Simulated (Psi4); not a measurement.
**LiCl (SMILES [Li][Cl]): B2PLYP/def2-TZVP (density fitting for correlation, sweep point 8)**

What is the vertical singlet–triplet gap of LiCl at B2PLYP/def2-TZVP (density fitting for correlation, sweep point 8)? 

Program for the calculation: Psi4 1.11.

2 further runs of the same task are left out: 2 set aside as unsound or not needed.

**1. The structure to begin with**

LiCl has 2 atoms, charge 0, and is taken as a singlet. As SMILES, `[Li][Cl]`. The coordinates come from a PBE0-D4/def2-TZVP relaxation.

Bond lengths: Li1–Cl2 2.014 Å.

**2. A single-point energy at B2PLYP/def2-TZVP (density fitting for correlation, sweep point 8)**

The input, input.in:

```
memory 1600 mb

molecule {
  0 1
  Li     1.61960867    -0.57846406     0.81409401
  Cl    -1.61960867     0.57846406    -0.81409401
  units au
  symmetry c1
}

set {
  basis                def2-TZVP
  reference            rks
  puream               true
  scf_type             pk
  dft_radial_points    99
  dft_spherical_points 590
  num_frozen_docc      5
}

e_tot, wfn = energy("b2plyp", return_wfn=True)
print_variables()
```

Run with:

```console
$ psi4 -i input.in -o input.out -n 1
```

input.out:

```text
[...]
  Running in c1 symmetry.
[...]
  Nuclear repulsion =   13.401573309362261
[...]
  Multiplicity = 1
[...]
  Nalpha       = 10
  Nbeta        = 10
[...]
    Number of basis functions: 51
[...]
   @RKS iter   1:  -467.53589618270701   -3.08668e-01   7.38686e-03 ADIIS/DIIS
[...]
   @RKS iter   7:  -467.59830112676929   -3.85239e-09   2.25378e-07 DIIS
[...]
    Orbital Energies [Eh]
    ---------------------
    Doubly Occupied:
       1A   -102.801988     2A     -9.808538     3A     -7.444657
       4A     -7.444283     5A     -7.444283     6A     -2.221946
       7A     -0.820549     8A     -0.329712     9A     -0.303835
      10A     -0.303835
[...]
  @RKS Final Energy:  -467.59830112676929
   => Energetics <=
    Nuclear Repulsion Energy =             13.4015733093622611
    One-Electron Energy =                -673.8787409298120110
    Two-Electron Energy =                 207.2796397192420272
    DFT Exchange-Correlation Energy =     -14.4007732255615757
    Empirical Dispersion Energy =           0.0000000000000000
    VV10 Nonlocal Energy =                  0.0000000000000000
    Total Energy =                       -467.5983011267693428
[...]
 Multipole Moments:
 ------------------------------------------------------------------------------------
     Multipole            Electronic (a.u.)      Nuclear  (a.u.)        Total (a.u.)
 ------------------------------------------------------------------------------------
 L = 1.  Multiply by 2.5417464519 to convert [e a0] to [Debye]
 Dipole X            :         -0.0000000            0.0000000           -0.0000000
 Dipole Y            :         -0.0000000           -0.0000000           -0.0000000
 Dipole Z            :          4.0996016           -1.3020944            2.7975072
 Magnitude           :                                                    2.7975072
[...]
```

It took 4.2 s on 1 thread of Intel Xeon at 2.70GHz, shared host; peak memory 0.35 GiB.

**3. The triplet, same level**

The input, clli.in:

```
memory 1600 mb

molecule mol {
  0 3
  Li     1.61960867    -0.57846406     0.81409401
  Cl    -1.61960867     0.57846406    -0.81409401
  units bohr
  symmetry c1
}

set basis def2-TZVP
set reference uks
set puream true
set scf_type pk
set dft_radial_points 99
set dft_spherical_points 590
set num_frozen_docc 5
set maxiter 100

e_tot, wfn = energy("b2plyp", return_wfn=True)
print_variables()
```

Run with:

```console
$ psi4 -i clli.in -o clli.out -n 1
```

clli.out:

```text
[...]
  Running in c1 symmetry.
[...]
  Nuclear repulsion =   13.401573309362261
[...]
  Multiplicity = 3
[...]
  Nalpha       = 11
  Nbeta        = 9
[...]
    Number of basis functions: 51
[...]
   @UKS iter   1:  -467.40955523373520   -1.82328e-01   3.55380e-03 DIIS/ADIIS
[...]
   @UKS iter   7:  -467.41818092616063   -1.76917e-08   2.54399e-07 DIIS
[...]
   @S^2 Observed:                2.005287595E+00
[...]
    Orbital Energies [Eh]
    ---------------------
    Alpha Occupied:
       1A   -103.033820     2A    -10.037665     3A     -7.691376
       4A     -7.668439     5A     -7.667864     6A     -2.207863
       7A     -1.049267     8A     -0.553440     9A     -0.512217
      10A     -0.490078    11A     -0.132002
    Alpha Virtual:
      12A      0.019636    13A      0.025485    14A      0.052357
      15A      0.126461    16A      0.312310    17A      0.335649
      18A      0.364798    19A      0.380516    20A      0.385045
      21A      0.385368    22A      0.403325    23A      0.413228
      24A      0.578129    25A      0.588896    26A      0.669588
[...]
  @UKS Final Energy:  -467.41818092616063
   => Energetics <=
    Nuclear Repulsion Energy =             13.4015733093622611
    One-Electron Energy =                -670.2054388903210338
    Two-Electron Energy =                 203.7125051353870333
    DFT Exchange-Correlation Energy =     -14.3268204805888093
    Empirical Dispersion Energy =           0.0000000000000000
    VV10 Nonlocal Energy =                  0.0000000000000000
    Total Energy =                       -467.4181809261606304
[...]
 Multipole Moments:
 ------------------------------------------------------------------------------------
     Multipole            Electronic (a.u.)      Nuclear  (a.u.)        Total (a.u.)
 ------------------------------------------------------------------------------------
 L = 1.  Multiply by 2.5417464519 to convert [e a0] to [Debye]
 Dipole X            :         -0.0000000            0.0000000           -0.0000000
 Dipole Y            :         -0.0000000           -0.0000000           -0.0000000
 Dipole Z            :         -0.2261392           -1.3020944           -1.5282336
 Magnitude           :                                                    1.5282336
[...]
```

It took 5.7 s on 1 thread of Intel Xeon at 2.70GHz, shared host; peak memory 0.35 GiB.

**4. Summary of results**

Level: B2PLYP/def2-TZVP (density fitting for correlation, sweep point 8), 5 core orbitals frozen.

| quantity | value |
| --- | --- |
| singlet: total energy | -467.67187 Eh |
| singlet: HOMO energy (SCF part's orbitals) | -8.27 eV |
| singlet: LUMO energy (SCF part's orbitals) | -1.01 eV |
| singlet: HOMO–LUMO gap (SCF part's orbitals) | 7.26 eV |
| triplet: total energy | -467.47989 Eh |
| triplet: HOMO energy (SCF part's orbitals) (highest over α and β) | -3.59 eV |
| triplet: ⟨S²⟩ | 2.005 |
| vertical energy of the triplet above the singlet | 5.224 eV |

**Reading.** At this shape the triplet lies 5.22 eV (504 kJ/mol) above the singlet.
